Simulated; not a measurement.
Spectroscopic constants of Na₂, closed-shell singlet (the spin of the measured ground state).

Constants: fifth-degree fit in 1/R to seven points, most abundant isotopes. Runs in def2 and cc sets follow the lowest solution found near the PBE0 minimum. The singlet is held restricted. HF and MP2 rows in def2 and cc sets belong to the determinant that coupled cluster picked by its CCSD energy.

Correlated levels freeze the inner cores; with def2 sets outer-core shells near the valence are correlated too.

Programs: an electronic-structure code (Gaussian orbitals).

Energies at MP2/def2-TZVPP:

```
R (Å)       E (hartree)
--------  -------------
2.883890  -324.04924730
2.961414  -324.04989569
3.032736  -324.05020707
3.113361  -324.05026985
3.193986  -324.05006522
3.287015  -324.04954497
3.395548  -324.04861672
```

**Question.** With a reduced mass of 11.4949 u, find the minimum, the force constant and the constants.

**Answer.** A fifth-degree polynomial in 1/R puts the minimum at r_e = 3.0905 Å with force constant 18.7 N/m. Then ω_e = (1/2πc)√(k/μ) = 166 cm⁻¹ and B_e = h/(8π²cμr_e²) = 0.1535 cm⁻¹; the cubic and quartic terms give α_e = 0.00072 and ω_e x_e = 0.57 cm⁻¹.

Doubts at one or more of the structures used: a restricted determinant that unrestricted orbitals would lower (MP2/def2-TZVPP).

The program is a code for electronic structure.
